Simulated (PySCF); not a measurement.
Here is a job for PySCF.
```python
from pyscf import gto, scf, mp

mol = gto.M(
    atom='''
C    -0.652257   -0.040606    0.002958
C     0.652257    0.040606   -0.002958
H    -1.330139    0.738756    0.372842
H    -1.231558   -0.898233   -0.361223
H     1.336772   -0.811258    0.094558
H     1.224925    0.970735   -0.106177
''',
    basis='6-31g*',
    charge=3,
    spin=1,
    verbose=4,
)

mf = scf.UHF(mol)
mf.kernel()

pt = mp.MP2(mf)
pt.kernel()
print('E(MP2) = %.10f' % pt.e_tot)
mf.analyze()
```

### Question
What does this run give for the number of basis functions, SCF-reference <S^2>, total energy, MP2 correlation energy, nuclear repulsion energy?

### Answer

```yaml
number_of_basis_functions: 36
SCF-reference <S^2>: 0.780
total_energy: -76.0820 Eh
MP2 correlation energy: -0.1733 Eh
nuclear_repulsion_energy: 33.4354 Eh
```

These values belong to the state on which the SCF converged, which isn't shown to be the lowest.
